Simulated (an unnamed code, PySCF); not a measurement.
Molecule: C₄H₅ (charge 0, doublet). It need not be the lowest isomer of its formula. 
Structure (B3LYP-D3(BJ)/def2-TZVP (unnamed code) minimum search):
SMILES: [CH2]C1=CC1
```xyz
9

C      1.5995     0.1515    -0.1537
C      0.2550     0.0828     0.0121
C     -0.9022     0.5682     0.4947
C     -0.9983    -0.6972    -0.2803
H      2.1338    -0.6062    -0.7095
H      2.1689     0.9695     0.2686
H     -1.4378     1.3190     1.0464
H     -1.1757    -1.6355     0.2450
H     -1.4136    -0.6788    -1.2877
```
Charge 0, spin multiplicity 2.
Markedly spin-contaminated UHF reference, which strains HF, MP2 and, less, CCSD(T): [CH2]C1=CC1.

Wanted: enthalpy of formation at 298 K (from the atomisation energy, B3LYP-D3(BJ)/def2-TZVP harmonic zero-point and thermal terms from PySCF, and the atoms' enthalpies of formation in the G2/97 table; no spin-orbit terms, and no core term in the frozen-core levels), in kcal/mol. Valence correlation only, unless marked. Open shells are spin-unrestricted. Spin-orbit coupling is left out. No relativistic terms. The coupled-cluster limit lacks core correlation, which all-electron functionals hold. CBS(X,Y): correlation extrapolated as X^-3; Hartree-Fock from the larger set. The bracket is a focal-point correction in the basis named.

```tsv
level	program	enthalpy of formation at 298 K (kcal/mol)
HF/aug-cc-pVTZ	unnamed code	319.5
PBE-D4/def2-TZVPD	unnamed code + dftd4	57.5
revPBE-D3(BJ)/def2-TZVPD	unnamed code + dftd3	82.8
B97M-V/def2-TZVPD	unnamed code	84.8
PBE0/STO-3G	unnamed code	-67.6
HSE06-D3(BJ)/def2-TZVPD	unnamed code + dftd3	74.4
LC-wPBE-D3(BJ)/def2-TZVPD	unnamed code + dftd3	81.7
B2GP-PLYP-D3(BJ)/def2-TZVPD	unnamed code + dftd3	101.4
B2PLYP-D4/def2-TZVPD	unnamed code + dftd4	98.1
B2PLYP/def2-TZVPD	unnamed code	100.3
RPA@PBE/cc-pVQZ	unnamed code	148.9
SCS-MP2/STO-3G	unnamed code	98.6
CCSD/6-31G	unnamed code	217.8
CCSD(T)/cc-pwCVTZ	unnamed code	115.9
RI-MP2/CBS(aug-cc-pVTZ,aug-cc-pVQZ)+[CCSD(T)-MP2]/aug-cc-pVTZ	unnamed code	95.6
```
